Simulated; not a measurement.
`OC(F)Cl` and `OC(O)F` differ in one atom or group.

PBE0-D4/def2-TZVP geometries, multiplicity 1. Each molecule was computed in one conformer, which needn't be the lowest.

```tsv
property	`OC(F)Cl`
size of the dipole moment (B3LYP/def2-TZVPP) / D	0.82
zero-point energy (PBE0-D4/def2-TZVP) / kJ/mol	94.1
HOMO energy (B3LYP/def2-TZVPP) / eV	-8.80
HOMO–LUMO gap (ωB97M-V/def2-TZVPP) / eV	13.80
HOMO energy (PBE0/def2-TZVPP) / eV	-9.08
size of the dipole moment (PBE/def2-TZVPP) / D	0.86
```

Question: What does the change do to each property? (An estimate is asked.)

Answer: Computed: 
```
                                        property  `OC(O)F`  shift
size of the dipole moment (B3LYP/def2-TZVPP) / D      2.14   1.32
  zero-point energy (PBE0-D4/def2-TZVP) / kJ/mol     130.7   36.6
             HOMO energy (B3LYP/def2-TZVPP) / eV     -8.81  -0.01
         HOMO–LUMO gap (ωB97M-V/def2-TZVPP) / eV     13.88   0.08
              HOMO energy (PBE0/def2-TZVPP) / eV     -9.06   0.02
  size of the dipole moment (PBE/def2-TZVPP) / D      2.05   1.19
```

The zero-point energy changes by 36.6 kJ/mol with +3 modes. Dipoles are sizes alone; their direction can turn.

B3LYP here is the variant with VWN-RPA as its local correlation; programs differ in this.

Positive LUMOs are unbound, so they and the gaps depend on the basis.

Wall times of runs on species here (6 to 7 atoms): PBE0-D4/def2-TZVPP single point (2 runs), 1.7 to 2.1 s each; B97M-V/def2-TZVPP single point (2 runs), 5.5 to 7 s each; PBE0-D4/def2-TZVP relaxation (2 runs), 13 to 15 s each; PBE0-D4/def2-TZVP vibrational analysis (2 runs), 47 to 60 s each. They ran on 2 threads of Arm Neoverse V1 or Arm Neoverse V2. The hosts were shared, and the program was a development build.
